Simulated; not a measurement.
Isomers of C₅H₁₀, relaxed with PBE0-D4/def2-TZVP; electronic energies, one conformer each and not always the lowest. Functionals use def2-TZVPP; CBS adds triple-zeta CCSD(T) − MP2 to the MP2 limit of def2-TZVPP and def2-QZVPP.

Problem. Order them by energy at frozen-core CCSD(T)/CBS, lowest first. (Best estimate.)
A. `C=C(C)CC`
B. `C=CC(C)C`
C. `CC=C(C)C`
D. `C[C@H]1C[C@@H]1C`
E. `C=CCCC`
F. `CC1(C)CC1`

Solution. C (0.0 kcal/mol), A (1.2 kcal/mol), B (3.0 kcal/mol), E (4.0 kcal/mol), F (7.2 kcal/mol), D (8.3 kcal/mol).

Problem. How do r2SCAN-D4, PBE0-D4, PBE-D4, B2PLYP place them (kcal/mol, against `CC=C(C)C`)? (Estimate.)

Solution. The calculation gave: 
| isomer | r2SCAN-D4 | PBE0-D4 | PBE-D4 | B2PLYP |
| --- | --- | --- | --- | --- |
| `C=C(C)CC` | 2.1 | 2.2 | 2.5 | 1.7 |
| `C=CC(C)C` | 4.6 | 4.9 | 5.3 | 4.2 |
| `CC1(C)CC1` | 6.4 | 4.9 | 6.7 | 8.5 |
| `C=CCCC` | 5.5 | 5.5 | 5.9 | 4.4 |
| `C[C@H]1C[C@@H]1C` | 7.2 | 5.5 | 7.3 | 9.1 |

Wall-clock times of runs on species here: CCSD(T)/def2-TZVPP single point (6 runs), 6 s to 20 min each. They ran on 2 to 4 threads of Arm Neoverse N1 or Arm Neoverse V1 (where recorded), plus one NVIDIA H100 GPU for one of the runs. Some shared hosts and GPUs; development build.
